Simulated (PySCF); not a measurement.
**C4H6 (1-butyne) at 6 levels**

Wanted: a comparison of 6 runs (B3LYP/6-31G*, CAM-B3LYP/cc-pVDZ, PBE/cc-pVDZ, TPSS/cc-pVDZ, r2SCAN/cc-pVDZ, SCS-MP2/cc-pVDZ) of C4H6 (1-butyne). 

The calculation is run with PySCF 2.14.0.

2 further runs of the same task are left out: 2 set aside as unsound or not needed.

**1. The system as given**

The species is C4H6 (10 atoms), meant as a singlet with charge 0. SMILES: `C#CCC`. The coordinates come from a PBE0-D4/def2-TZVP relaxation.

Bond lengths: C1–C2 1.201 Å, C2–C3 1.453 Å, C3–C4 1.526 Å, C1–H5 1.064 Å, C3–H6 1.095 Å, C3–H7 1.095 Å, C4–H8 1.092 Å, C4–H9 1.091 Å, C4–H10 1.091 Å. Some angles: C1–C2–C3 178.8°, C2–C3–C4 112.8°, C2–C1–H5 179.7°, C2–C3–H6 108.8°, C2–C3–H7 108.8°, C4–C3–H6 110.0°, C4–C3–H7 110.0°, C3–C4–H8 110.4°, C3–C4–H9 110.8°, C3–C4–H10 110.8°.

**2. A single-point energy at B3LYP/6-31G(d) (spherical functions) (run 1)**

Input file start.xyz:

```xyz
10

C     -0.710750     1.680210    -1.381330
C     -0.058400     0.889370    -0.756470
C      0.705410    -0.079680     0.011620
C     -0.176980    -0.989860     0.861700
H     -1.283760     2.383410    -1.937480
H      1.308110    -0.680710    -0.677310
H      1.415170     0.455960     0.650710
H      0.435830    -1.700320     1.420050
H     -0.763300    -0.406590     1.573470
H     -0.871330    -1.551790     0.235040
```

Input file run.py:

```python
# C#CCC
from pyscf import gto, dft

mol = gto.Mole()
mol.atom = 'start.xyz'
mol.spin = 0
mol.charge = 0
mol.basis = '6-31g*'
mol.max_memory = 1860
mol.verbose = 3
mol.build()

ks = dft.RKS(mol)
ks.xc = 'b3lyp'
ks.conv_tol = 1e-10
ks.grids.level = 5
ks.kernel()
if not ks.converged:
    ks = ks.newton().run(ks.mo_coeff, ks.mo_occ)

energy = ks.e_tot
print(f'total energy: {energy:.8f} hartree')
```

The run is started by

```console
$ OMP_NUM_THREADS=1 python run.py
```

Log:

```text
converged SCF energy = -155.963254114905
total energy: -155.96325411 hartree
```

Run time: 17 s. Hardware: 1 thread of Arm Neoverse V1, shared host; peak memory 0.35 GiB.

**3. A single-point energy at CAM-B3LYP/cc-pVDZ (run 2)**

Input file job.py:

```python
from pyscf import gto, dft

mol = gto.Mole()
mol.atom = '''
C     -1.343123     3.175137    -2.610335
C     -0.110360     1.680666    -1.429521
C      1.333032    -0.150573     0.021959
C     -0.334444    -1.870564     1.628377
H     -2.425955     4.503992    -3.661307
H      2.471970    -1.286355    -1.279930
H      2.674284     0.861640     1.229664
H      0.823599    -3.213139     2.683506
H     -1.442428    -0.768344     2.973427
H     -1.646575    -2.932458     0.444161
'''
mol.basis = 'cc-pvdz'
mol.unit = 'bohr'
mol.verbose = 3
mol.spin = 0
mol.max_memory = 1860
mol.charge = 0
mol.build()

mf = dft.RKS(mol, xc='cam-b3lyp')
mf.conv_tol = 1e-10
mf.grids.level = 5
mf.kernel()
if not mf.converged:
    mf = mf.newton().run(mf.mo_coeff, mf.mo_occ)

energy = mf.e_tot
print('Final energy', energy)
```

The run is started by

```console
$ OMP_NUM_THREADS=1 python job.py
```

Log:

```text
converged SCF energy = -155.870762373693
Final energy -155.87076237369263
```

Wall time 37 s (1 thread of Arm Neoverse V1, shared host); peak memory 0.42 GiB.

**4. A single-point energy at PBE/cc-pVDZ (run 3)**

Input file job.py:

```python
from pyscf import gto, dft

molecule = gto.M(
    atom=[
    ('C', (-0.710750, 1.680210, -1.381330)),
    ('C', (-0.058400, 0.889370, -0.756470)),
    ('C', (0.705410, -0.079680, 0.011620)),
    ('C', (-0.176980, -0.989860, 0.861700)),
    ('H', (-1.283760, 2.383410, -1.937480)),
    ('H', (1.308110, -0.680710, -0.677310)),
    ('H', (1.415170, 0.455960, 0.650710)),
    ('H', (0.435830, -1.700320, 1.420050)),
    ('H', (-0.763300, -0.406590, 1.573470)),
    ('H', (-0.871330, -1.551790, 0.235040)),
],
    verbose=3,
    basis='cc-pvdz',
    max_memory=1860,
)

mf = dft.RKS(molecule)
mf.xc = 'pbe'
mf.grids.level = 5
mf.conv_tol = 1e-10
mf.kernel()
if not mf.converged:
    mf = mf.newton().run(mf.mo_coeff, mf.mo_occ)

etot = mf.e_tot
print('E = %.10f Eh' % etot)
```

The run is started by

```console
$ OMP_NUM_THREADS=1 python job.py
```

Log:

```text
converged SCF energy = -155.748008430459
E = -155.7480084305 Eh
```

Wall time 36 s (1 thread of Arm Neoverse V1, shared host); peak memory 0.42 GiB.

Runs 4 to 5 aren't shown in full; the table further down has their settings and results.

**5. The energy at SCS-MP2/cc-pVDZ (run 6)**

Input file mol.xyz:

```xyz
10
C4H6
C     -0.710750     1.680210    -1.381330
C     -0.058400     0.889370    -0.756470
C      0.705410    -0.079680     0.011620
C     -0.176980    -0.989860     0.861700
H     -1.283760     2.383410    -1.937480
H      1.308110    -0.680710    -0.677310
H      1.415170     0.455960     0.650710
H      0.435830    -1.700320     1.420050
H     -0.763300    -0.406590     1.573470
H     -0.871330    -1.551790     0.235040
```

Input file job.py:

```python
# C#CCC
from pyscf import gto, mp

system = gto.Mole()
system.atom = 'mol.xyz'
system.verbose = 3
system.max_memory = 1860
system.basis = 'cc-pvdz'
system.build()

mf = system.RHF()
mf.conv_tol = 1e-10
mf.kernel()
if not mf.converged:
    mf = mf.newton().run(mf.mo_coeff, mf.mo_occ)

pt = mp.MP2(mf, frozen=4).run()
e_final = mf.e_tot + 1.2 * pt.e_corr_os + pt.e_corr_ss / 3
print('E(%s) = %.9f' % ('SCS-MP2', e_final))
```

The run is started by

```console
$ OMP_NUM_THREADS=1 python job.py
```

Log:

```text
converged SCF energy = -154.911521120598
E(RMP2) = -155.449948012402  E_corr = -0.538426891803478
E(SCS-RMP2) = -155.446709961849  E_corr = -0.535188841250639
E(SCS-MP2) = -155.446709962
```

Run time: 2.1 s. Hardware: 1 thread of Arm Neoverse V1, shared host; peak memory 0.2 GiB.

**6. The series**

```csv
run,level,integration grid,frozen core orbitals,energy (Eh),dipole moment (D) of the reference,HOMO energy (eV),LUMO energy (eV),wall time
1,B3LYP/6-31G* (spherical functions),5,–,-155.963254,0.67,-7.03,1.62,17 s
2,CAM-B3LYP/cc-pVDZ,5,–,-155.870762,0.74,-8.85,2.51,37 s
3,PBE/cc-pVDZ,5,–,-155.748008,0.79,-6.22,0.45,36 s
4,TPSS/cc-pVDZ,5,–,-156.000654,0.76,-6.27,0.68,87 s
5,r2SCAN/cc-pVDZ,5,–,-155.868969,0.82,-6.51,0.76,80 s
6,SCS-MP2/cc-pVDZ,–,4,-155.446710,0.72,-10.32,4.78,2.1 s
```

**7. Summary of results**

| quantity | value |
| --- | --- |
| run 6: total energy | -155.44671 Eh |
| run 6: dipole moment (Hartree–Fock density) | 0.72 D |
| run 6: HOMO energy (Hartree–Fock orbitals) | -10.32 eV |
| run 6: LUMO energy (Hartree–Fock orbitals) | 4.78 eV |
| run 6: HOMO–LUMO gap (Hartree–Fock orbitals) | 15.10 eV |
| run 6: correlation energy (4 core orbitals frozen) | -535.2 mEh |

What this shows: Over runs 1, 2, 3, 4, 5 the dipole moment (its size) runs from 0.67 D (B3LYP/6-31G*) to 0.82 D (r2SCAN/cc-pVDZ). The two ends differ in method and basis. Over runs 1, 2, 3, 4, 5 the HOMO–LUMO gap runs from 6.67 eV (PBE/cc-pVDZ) to 11.36 eV (CAM-B3LYP/cc-pVDZ). Totals of different functionals can't be ranked against each other. All runs together took 4.3 min, the longest 87 s.
